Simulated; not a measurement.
Born–Oppenheimer molecular dynamics of H₈OSi₂ (11 atoms, charge 0, multiplicity 1). It starts at the highest image of a converged band. Of that band: Neighbouring images differ by up to 1.6 eV, so the band resolves the path poorly. A vibrational analysis at the climbing image gives one clearly imaginary mode, 1237i cm⁻¹: a first-order saddle point.

The calculation used RKS PBE/6-31G* in the program.

| Item | Value |
| --- | --- |
| ensemble | NVE (velocity Verlet) |
| time step | 0.5 fs |
| steps asked | 200 |
| starting velocities drawn for | 100 K |
| seed | 5116 |

First frame:

```xyz
11
Properties=species:S:1:pos:R:3
Si 0.330 -0.097 -0.141
O -0.217 -0.225 1.728
H -1.178 -0.411 1.855
H 1.698 0.440 -0.443
Si -1.099 1.793 -0.423
H -2.532 1.489 -0.060
H -0.692 2.984 0.400
H -1.102 2.219 -1.867
H -0.170 -1.056 -1.188
H 1.081 -1.492 0.637
H 0.429 -1.165 1.510
```

Q: What does the run give?

A: The run went to its last step.

```json
{"steps done": "200", "time covered": "100 fs", "mean temperature over the second half": "1151 K", "spread of the potential energy over the second half": "7.3 meV per atom", "mean potential energy of the second half above the start": "-111.1 meV per atom"}
```

The conserved energy stayed within 0.046 meV per atom of its start (net change 9.1e-05 meV per atom), so the integration is sound. The kinetic energy rose, since the run started high on the potential surface and went downhill. It ends in pieces (H2O + H6Si2), so much of that is their flight and rotation, not heat. A run of 0.1 ps of so small a system gives no equilibrium averages. The orbitals stay closed-shell, which can raise the energy where a bond breaks towards radicals; this wasn't checked here.

Q: What happens to the structure?

A: Between its relaxed ends the band would form Si1–H10, O2–H11 and break Si1–O2, H10–H11. These pairs go: Si1–H10 1.77 → 1.48 Å, O2–H11 1.16 → 0.99 Å, Si1–O2 1.95 → 4.99 Å, H10–H11 1.14 → 4.98 Å. In the last frame they stand as after the step (other bonds may differ from the relaxed reactants and products). It ends as H2O + H6Si2. Pairs count as bonded within 1.25 times the sum of covalent radii (0.12 Å more for H–H). This is one draw of velocities; another would differ in detail.

Q: How do temperature and energy run in time?

A: 
```csv
time (fs),T (K),potential energy less start (eV),conserved less start (meV/atom)
0,100,0.000,0.00
3,59,0.048,0.04
6,71,0.034,0.03
9,123,-0.027,0.02
12,182,-0.095,0.04
15,304,-0.237,0.00
18,370,-0.313,0.01
21,426,-0.379,0.03
24,506,-0.473,-0.01
27,509,-0.476,0.03
30,540,-0.512,0.03
33,617,-0.602,0.00
36,669,-0.662,0.03
39,773,-0.783,0.00
42,837,-0.857,0.01
45,880,-0.907,0.04
48,977,-1.020,0.00
51,1042,-1.096,0.03
54,1142,-1.212,0.01
57,1198,-1.277,0.00
60,1212,-1.294,0.03
63,1262,-1.352,0.00
66,1224,-1.307,0.02
69,1188,-1.265,0.01
72,1144,-1.215,0.02
75,1094,-1.156,0.03
78,1109,-1.174,0.00
81,1067,-1.125,0.03
84,1067,-1.125,0.01
87,1078,-1.138,0.01
90,1081,-1.141,0.04
93,1182,-1.259,0.00
96,1220,-1.303,0.02
99,1249,-1.337,0.01
```

The run took 5.7 min on 1 thread of Arm Neoverse V2, on a shared host, peak memory 0.11 GiB.
